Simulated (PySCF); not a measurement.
PySCF input:

```python
from pyscf import gto, scf, dft

mol = gto.M(
    atom='''
    C    -0.01045730    1.16494198    0.28083334
    C     0.00335542   -1.08563455    0.35835550
    C     0.78119601    0.05343446   -0.22140404
    C    -0.77709543    0.04331744   -0.23746258
    H    -0.01266110    2.16400671   -0.13473259
    H    -0.00706515   -1.19627589    1.43925234
    H     0.01509168   -2.02148969   -0.19091273
    H     1.43058472    0.00791586   -1.08314434
    H    -1.40794231   -0.01051293   -1.11239601
    ''',
    basis='def2-tzvpd',
    charge=0,
    spin=1,
    verbose=4,
)

mf = dft.UKS(mol, xc='m062x').density_fit(auxbasis='def2-universal-jkfit')
mf.grids.level = 4
mf.conv_tol = 1e-9
mf.max_cycle = 100
mf.max_memory = 1500
mf.kernel()
if not mf.converged:
    mf = mf.newton()
    mf.kernel(mf.make_rdm1())
for _ in range(2):
    mo, _, stable, _ = mf.stability(return_status=True)
    if stable:
        break
    mf.kernel(mf.make_rdm1(mo, mf.mo_occ))
mf.analyze()
```

Task: Which total energy does the run end on?

Result: -155.26789 Eh (M06-2X/def2-TZVPD).

It need not be the lowest isomer of its formula.
